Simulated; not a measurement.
Consider the isomerisation: `CC1OCCO1` → `CCC(=O)OC`.

Isolated molecules relaxed with PBE0-D4/def2-TZVP; ΔE leaves out vibrations. CCSD(T)/CBS is the MP2 limit (def2-TZVPP, def2-QZVPP) plus CCSD(T) − MP2 in def2-TZVPP, frozen cores. Functionals use def2-TZVPP. B3LYP here is the variant with VWN-RPA as its local correlation; programs differ in this. HSE06 is defined as in plane-wave codes. Each species was taken in one conformer, which may not be the lowest.

| level | ΔE (kcal/mol) | difference from CCSD(T)/CBS |
| --- | --- | --- |
| LDA (SPW92) | -15.6 | 3.4 |
| PBE-D4 | -21.1 | -2.1 |
| revPBE-D4 | -21.6 | -2.6 |
| BLYP-D4 | -24.8 | -5.8 |
| r2SCAN-D4 | -21.4 | -2.4 |
| PBE0-D4 | -18.4 | 0.6 |
| B3LYP-D4 | -22.4 | -3.4 |
| r2SCANh-D4 | -20.5 | -1.5 |
| r2SCAN0-D4 | -19.1 | -0.1 |
| HSE06-D4 | -18.4 | 0.6 |
| BHLYP-D4 | -19.9 | -0.9 |
| CAM-B3LYP-D4 | -20.3 | -1.3 |
| ωB97X-V | -18.4 | 0.6 |
| ωB97M-V | -19.5 | -0.5 |
| B2PLYP | -22.3 | -3.3 |
| PBE-QIDH | -17.8 | 1.2 |
| revPBE | -23.5 | -4.5 |
| BLYP | -25.9 | -6.9 |
| r2SCAN | -21.5 | -2.5 |
| PBE0 | -18.8 | 0.2 |
| r2SCANh | -20.6 | -1.6 |
| r2SCAN0 | -19.2 | -0.2 |
| HSE06 | -18.7 | 0.3 |
| BHLYP | -20.4 | -1.4 |
| CAM-B3LYP | -20.6 | -1.6 |
| LC-ωPBE | -17.7 | 1.3 |
| HF/def2-SVP | -22.5 | -3.5 |
| MP2/def2-SVP | -23.9 | -4.9 |
| CCSD/def2-SVP | -22.0 | -3.0 |
| CCSD(T)/def2-SVP | -22.8 | -3.8 |
| MP2/def2-TZVPP | -19.9 | -0.9 |
| SCS-MP2/def2-TZVPP | -20.2 | -1.2 |
| CCSD/def2-TZVPP | -18.9 | 0.1 |
| CCSD(T)/def2-TZVPP | -19.4 | -0.4 |
| HF/def2-QZVPP | -22.0 | -3.0 |
| MP2/def2-QZVPP | -19.6 | -0.6 |
| SCS-MP2/def2-QZVPP | -20.0 | -1.0 |
| HF/CBS(def2) | -22.0 | -3.0 |
| MP2/CBS(def2) | -19.5 | -0.5 |
| CCSD/CBS(def2) | -18.5 | 0.5 |
| CCSD(T)/CBS | -19.0 | 0 |

Largest T1 diagnostic among the species: 0.013.

Leaving LDA and LC-ωPBE aside and taking each functional with its dispersion term where it has one, the values spread over 7.0 kcal/mol, from BLYP-D4 to PBE-QIDH. LDA lies +6.0 kcal/mol from PBE without D4. In def2-TZVPP, CCSD(T) changes the Hartree–Fock value by +2.7 kcal/mol (the triples alone add −0.5 kcal/mol) and MP2 changes it by +2.2 kcal/mol. At CCSD(T), def2-SVP lies −3.8 kcal/mol from the extrapolated value and def2-TZVPP −0.4 kcal/mol.

CCSD(T)/CBS has its own doubt, a few kJ/mol and more with outer-core shells, so smaller differences from it don't rank the levels.

Wall-clock times of runs on species here (14 atoms): revPBE-D4/def2-TZVPP single point (2 runs), 3.6 to 3.7 s each on 2 threads, plus one NVIDIA H100 GPU for one of the runs; CAM-B3LYP-D4/def2-TZVPP single point (2 runs), 2.4 to 8 s each on 2 threads, plus one NVIDIA H100 GPU for one of the runs; MP2/def2-QZVPP single point (2 runs), 4.5 to 14 s each on one NVIDIA H100 GPU, with 2 threads; PBE0-D4/def2-TZVP vibrational analysis (2 runs), 93 s to 2.1 min each on one NVIDIA H100 GPU, with 2 threads. The processor was AMD EPYC 7R13 (where recorded). Some hosts and some GPUs were shared with other jobs. The program was a development build.
